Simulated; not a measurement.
## Reading a saddle point

A first-order saddle point of CH6AlF, closed shell, PBE0-D4/def2-TZVP, with one imaginary mode of 437i cm⁻¹:

```xyz
9
angstrom
Al -0.3657 -1.0516 0.0836
C -0.1642 0.9904 -0.0785
H -0.8194 -1.7823 -1.2445
H -0.7512 -1.5738 1.5270
H 1.1770 0.0598 -0.0165
F 1.5889 -0.8883 0.0377
H 0.7443 1.6145 -0.0305
H -0.7752 1.3660 0.7476
H -0.6344 1.2653 -1.0260
```

Program: an electronic-structure code. Basis: def2-TZVPP and def2-QZVPP. Cores are frozen in the correlated methods. Extrapolation: Hartree–Fock as exp(−7.88 √X), correlation as X^−2.97.

Question: Which contacts change along the imaginary mode, and what lies on either side? (Judge from chemistry; the calculation decides.)

Answer: Computed: The step is CH₅Al ([CH3][AlH2]) + HF → AlH₂F ([F][AlH2]) + CH₄, with the molecules in contact on both sides. Shortening one way: Al1–F6, C2–H5; lengthening the same way: Al1–C2, H5–F6.
```tsv
pair	one side (Å)	saddle (Å)	other side (Å)
Al1–F6	2.13	1.96	1.66
C2–H5	2.51	1.63	1.10
Al1–C2	1.97	2.06	2.78
H5–F6	0.93	1.04	2.45
```

Question: Which side is lower, and how far does the saddle lie above each? (An estimate is asked for; the value comes from the calculation.)

Answer: By the calculation: The side with Al1–F6, C2–H5 short is lower by 1.784 eV; the saddle lies 1.967 eV above it and 0.184 eV above the other (CCSD(T) at an estimated basis limit (MP2 extrapolated from triple and quadruple zeta, plus CCSD(T) − MP2 in triple zeta); electronic energies).

The T1 diagnostic stays at or below 0.011.

Labels in which every atom is bracketed show which atoms are joined, not bond orders.

For scale, one of the runs: CCSD(T)/def2-TZVPP, 188 basis functions (an equivalent command: `dft run in.yaml --threads 2`). The run took 100 s on 2 CPU threads (shared host), with 2 GiB of host memory at its peak.
